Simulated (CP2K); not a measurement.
# C3O2 (carbon suboxide) at PBE0/TZV2P-MOLOPT-PBE0-GTH (core potential)

What is the energy change on altering one bond length of C3O2 (carbon suboxide) at PBE0/TZV2P-MOLOPT-PBE0-GTH (core potential)? 

The calculation is run with CP2K 2026.2.

1 further run of the same task is left out (it didn't finish).

## 1. The structure to begin with

C3O2 has 5 atoms, charge 0, and is taken as a singlet. As SMILES, `O=C=C=C=O`. Geometry: relaxed at PBE0-D4/def2-TZVP.

Bond lengths: O1–C2 1.155 Å, C2–C3 1.272 Å, C3–C4 1.272 Å, C4–O5 1.155 Å. Angles: O1–C2–C3 180.0°, C2–C3–C4 179.9°, C3–C4–O5 180.0°.

## 2. A single-point energy at PBE0/TZV2P-MOLOPT-PBE0-GTH (core potential)

molecule.inp reads:

```
&FORCE_EVAL
 METHOD Quickstep
 &DFT
  BASIS_SET_FILE_NAME BASIS_MOLOPT_UZH
  BASIS_SET_FILE_NAME BASIS_ADMM_UZH
  POTENTIAL_FILE_NAME POTENTIAL_UZH
  &QS
   METHOD GPW
   EPS_DEFAULT 1.0E-10
  &END QS
  ! plane-wave cutoff in Ry
  &MGRID
   CUTOFF 400
   REL_CUTOFF 50
   NGRIDS 4
  &END MGRID
  ! isolated system
  &POISSON
   PERIODIC NONE
   POISSON_SOLVER MULTIPOLE
  &END POISSON
  ! self-consistent field
  &SCF
   SCF_GUESS ATOMIC
   EPS_SCF 1.0E-06
   MAX_SCF 80
   ADDED_MOS 5
   &DIAGONALIZATION
    ALGORITHM STANDARD
   &END DIAGONALIZATION
   &MIXING
    METHOD DIRECT_P_MIXING
    ALPHA 0.4
   &END MIXING
  &END SCF
  ! exchange and correlation
  &XC
   &XC_FUNCTIONAL
    &PBE
     SCALE_X 0.75
     SCALE_C 1.0
    &END PBE
   &END XC_FUNCTIONAL
   ! exact exchange
   &HF
    FRACTION 0.25
    &SCREENING
     EPS_SCHWARZ 1.0E-09
    &END SCREENING
    &MEMORY
     MAX_MEMORY 1050
    &END MEMORY
   &END HF
  &END XC
  &AUXILIARY_DENSITY_MATRIX_METHOD
   ADMM_TYPE ADMMS
   EXCH_CORRECTION_FUNC PBEX
  &END AUXILIARY_DENSITY_MATRIX_METHOD
  &PRINT
   &MOMENTS
    PERIODIC F
    REFERENCE COM
    MAX_MOMENT 1
   &END MOMENTS
   &MO ON
    ENERGIES T
    OCCUPATION_NUMBERS T
    NDIGITS 6
    &EACH
     QS_SCF 0
    &END EACH
    ADD_LAST NUMERIC
   &END MO
   &HIRSHFELD OFF
   &END HIRSHFELD
  &END PRINT
 &END DFT
 ! structure
 &SUBSYS
  ! box in angstrom
  &CELL
   ABC 7.6 11.1 9.5
   PERIODIC NONE
  &END CELL
  &COORD
   O      4.098650     3.497850     6.011300
   C      3.955550     4.474650     5.411000
   C      3.797850     5.549850     4.750300
   C      3.642650     6.625150     4.089200
   O      3.501350     7.602150     3.488700
  &END COORD
  &KIND O
   BASIS_SET ORB TZV2P-MOLOPT-PBE0-GTH-q6
   BASIS_SET AUX_FIT admm-tzp-q6
   POTENTIAL GTH-PBE0-q6
  &END KIND
  &KIND C
   BASIS_SET ORB TZV2P-MOLOPT-PBE0-GTH-q4
   BASIS_SET AUX_FIT admm-tzp-q4
   POTENTIAL GTH-PBE0-q4
  &END KIND
 &END SUBSYS
&END FORCE_EVAL

&GLOBAL
 PROJECT_NAME molecule
 RUN_TYPE ENERGY
 PRINT_LEVEL MEDIUM
&END GLOBAL
```

Started as:

```bash
OMP_NUM_THREADS=1 cp2k.psmp -i molecule.inp > molecule.out 2>&1
```

The program printed:

```text
CP2K| version string:                                       CP2K version 2026.2
[...]
 GLOBAL| Method name                                                        CP2K
[...]
 GLOBAL| Run type                                                         ENERGY
[...]
 DFT| Spin restricted Kohn-Sham (RKS) calculation                            RKS
 DFT| Multiplicity                                                             1
[...]
 DFT| Charge                                                                   0
[...]
 FUNCTIONAL| PBE:
 QS| Method:                                                                 GPW
[...]
 QS| Density cutoff [a.u.]:                                                200.0
[...]
 QS| Relative density cutoff [a.u.]:                                        25.0
[...]
                             - Atoms:                                          5
[...]
                             - Spherical basis functions:                    145
[...]
 Number of electrons:                                                         24
[...]
     1 P_Mix/Diag. 0.40E+00    2.2     1.56647985       -46.0249922521 -4.60E+01
[...]
    19 DIIS/Diag.  0.63E-06    1.6     0.00000065       -49.0119834923 -4.34E-12
  *** SCF run converged in    19 steps ***
[...]
  Overlap energy of the core charge distribution:               0.00001226416272
  Self energy of the core charge distribution:               -122.13399492787644
  Core Hamiltonian energy:                                     35.79733994474432
  Hartree energy:                                              49.34256065494531
  Exchange-correlation energy:                                 -9.27244457250174
  Hartree-Fock Exchange energy:                                -2.74545685579881
  Total energy:                                               -49.01198349232463
[...]
                     Mulliken Population Analysis
 #  Atom  Element  Kind  Atomic population                           Net charge
       1     O        1          6.143413                             -0.143413
       2     C        2          3.804825                              0.195175
       3     C        2          4.103468                             -0.103468
       4     C        2          3.804829                              0.195171
       5     O        1          6.143465                             -0.143465
 # Total charge                             24.000000                 -0.000000
[...]
  Dipole moment [Debye]
    X=  0.3810333E-03 Y= -0.6016624E-03 Z=  0.1353050E-03  Total=      0.0007249
 ENERGY| Total FORCE_EVAL ( QS ) energy [hartree]            -49.011983492324632
[...]
```

Run time: 33 s. Hardware: 1 thread of Arm Neoverse V2, shared host; peak memory 0.81 GiB.

## 3. The distorted shape, same level

molecule.inp reads:

```
&GLOBAL
 PROJECT_NAME molecule
 RUN_TYPE ENERGY
 PRINT_LEVEL MEDIUM
&END GLOBAL

&FORCE_EVAL
 METHOD Quickstep
 &DFT
  BASIS_SET_FILE_NAME BASIS_MOLOPT_UZH
  BASIS_SET_FILE_NAME BASIS_ADMM_UZH
  POTENTIAL_FILE_NAME POTENTIAL_UZH
  # Quickstep
  &QS
   METHOD GPW
   EPS_DEFAULT 1.0E-10
  &END QS
  &MGRID
   CUTOFF 400
   REL_CUTOFF 50
   NGRIDS 4
  &END MGRID
  &POISSON
   PERIODIC NONE
   POISSON_SOLVER MULTIPOLE
  &END POISSON
  &SCF
   SCF_GUESS ATOMIC
   EPS_SCF 1.0E-06
   MAX_SCF 40
   &OT
    MINIMIZER CG
    PRECONDITIONER FULL_SINGLE_INVERSE
   &END OT
   &OUTER_SCF
    EPS_SCF 1.0E-06
    MAX_SCF 10
   &END OUTER_SCF
  &END SCF
  # exchange and correlation
  &XC
   &XC_FUNCTIONAL
    &PBE
     SCALE_X 0.75
     SCALE_C 1.0
    &END PBE
   &END XC_FUNCTIONAL
   &HF
    FRACTION 0.25
    &SCREENING
     EPS_SCHWARZ 1.0E-09
    &END SCREENING
    &MEMORY
     MAX_MEMORY 1050
    &END MEMORY
   &END HF
  &END XC
  &AUXILIARY_DENSITY_MATRIX_METHOD
   ADMM_TYPE ADMMS
   EXCH_CORRECTION_FUNC PBEX
  &END AUXILIARY_DENSITY_MATRIX_METHOD
  &PRINT
   &MOMENTS
    PERIODIC F
    REFERENCE COM
    MAX_MOMENT 1
   &END MOMENTS
   &MO_CUBES
    NLUMO 3
    NHOMO -1
    WRITE_CUBE F
   &END MO_CUBES
   &HIRSHFELD OFF
   &END HIRSHFELD
  &END PRINT
 &END DFT
 &SUBSYS
  &CELL
   ABC 7.7 11.9 10
   PERIODIC NONE
  &END CELL
  &COORD
   O      4.205888     3.507148     6.501410
   C      3.948312     5.265353     5.420890
   C      3.790612     6.340552     4.760190
   C      3.635412     7.415852     4.099090
   O      3.494112     8.392852     3.498590
  &END COORD
  &KIND O
   BASIS_SET ORB TZV2P-MOLOPT-PBE0-GTH-q6
   BASIS_SET AUX_FIT admm-tzp-q6
   POTENTIAL GTH-PBE0-q6
  &END KIND
  &KIND C
   BASIS_SET ORB TZV2P-MOLOPT-PBE0-GTH-q4
   BASIS_SET AUX_FIT admm-tzp-q4
   POTENTIAL GTH-PBE0-q4
  &END KIND
 &END SUBSYS
&END FORCE_EVAL
```

Started as:

```bash
OMP_NUM_THREADS=1 cp2k.psmp molecule.inp > molecule.out
```

The program printed:

```text
CP2K| version string:                                       CP2K version 2026.2
[...]
 GLOBAL| Method name                                                        CP2K
[...]
 GLOBAL| Run type                                                         ENERGY
[...]
 DFT| Spin restricted Kohn-Sham (RKS) calculation                            RKS
 DFT| Multiplicity                                                             1
[...]
 DFT| Charge                                                                   0
[...]
 FUNCTIONAL| PBE:
 QS| Method:                                                                 GPW
[...]
 QS| Density cutoff [a.u.]:                                                200.0
[...]
 QS| Relative density cutoff [a.u.]:                                        25.0
[...]
                             - Atoms:                                          5
[...]
                             - Spherical basis functions:                    145
[...]
 Number of electrons:                                                         24
[...]
     1 OT CG       0.80E-01    2.5     0.10844611       -46.1677968185 -4.62E+01
[...]
    14 OT CG       0.13E+00    1.9     0.00000063       -48.7191375010 -1.55E-10
  *** SCF run converged in    14 steps ***
[...]
  Overlap energy of the core charge distribution:               0.00001002726467
  Self energy of the core charge distribution:               -122.13399492787644
  Core Hamiltonian energy:                                     34.83200442757142
  Hartree energy:                                              50.25405685337107
  Exchange-correlation energy:                                 -9.01696795182482
  Hartree-Fock Exchange energy:                                -2.65424592952291
  Total energy:                                               -48.71913750101702
[...]
                     Mulliken Population Analysis
 #  Atom  Element  Kind  Atomic population                           Net charge
       1     O        1          6.327947                             -0.327947
       2     C        2          3.892362                              0.107638
       3     C        2          3.973336                              0.026664
       4     C        2          3.746230                              0.253770
       5     O        1          6.060125                             -0.060125
 # Total charge                             24.000000                 -0.000000
[...]
  Dipole moment [Debye]
    X= -0.6637820E+00 Y=  0.4459239E+01 Z= -0.2758259E+01  Total=      5.2852071
[...]
 HOMO - LUMO gap [eV] :    3.823262
 ENERGY| Total FORCE_EVAL ( QS ) energy [hartree]            -48.719137501017016
[...]
```

Wall time 2.8 min (1 thread of Arm Neoverse V2, shared host); peak memory 0.86 GiB.

## 4. What came out

Level: PBE0/TZV2P-MOLOPT-PBE0-GTH (core potential).

| quantity | value |
| --- | --- |
| first shape: total energy | -49.01198 Eh |
| first shape: dipole moment | 0.00 D |
| first shape: HOMO energy | -8.39 eV |
| first shape: LUMO energy | -1.77 eV |
| first shape: HOMO–LUMO gap | 6.61 eV |
| distorted shape: total energy | -48.71914 Eh |
| distorted shape: dipole moment | 5.29 D |
| distorted shape: HOMO energy | -7.87 eV |
| distorted shape: LUMO energy | -4.04 eV |
| distorted shape: HOMO–LUMO gap | 3.82 eV |
| energy change with the O1–C2 bond stretched from 1.155 to 2.080 Å | 7.969 eV |

One bond (distorted shape) is far stretched, which a spin-restricted single reference describes badly; a broken-symmetry solution may lie lower. With the O1–C2 bond stretched from 1.155 to 2.080 Å the energy rises by 7.97 eV (769 kJ/mol). A restricted reference can't describe the breaking bond well at this length.
